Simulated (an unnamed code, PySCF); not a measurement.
**Smallest direct gap on the k points sampled of rock-salt KCl at several levels of theory**

No measured gap is used here.

| level (code) | value (eV) |
|---|---|
| LDA (unnamed code) | 4.74 |
| PBE (unnamed code) | 5.19 |
| r²SCAN (unnamed code) | 5.83 |
| r²SCAN0 (unnamed code) | 7.57 |
| Hartree–Fock (PySCF) | … |

Q: What belongs in the gaps?

A: 
- Hartree–Fock (PySCF), value (eV): 13.49 ± 0.07

Computed values are for a static lattice.  A ± on a computed value is a rough bar: the spread of its extrapolation, a floor set from checks against published values, or a statistical error. Values are at the measured cell. Cutoffs and k meshes differ between the levels. The unnamed code's density-functional and Hartree–Fock values are scalar-relativistic unless marked +SOC, with PAW data made under PBE.

The unnamed code is a program for electronic structure.
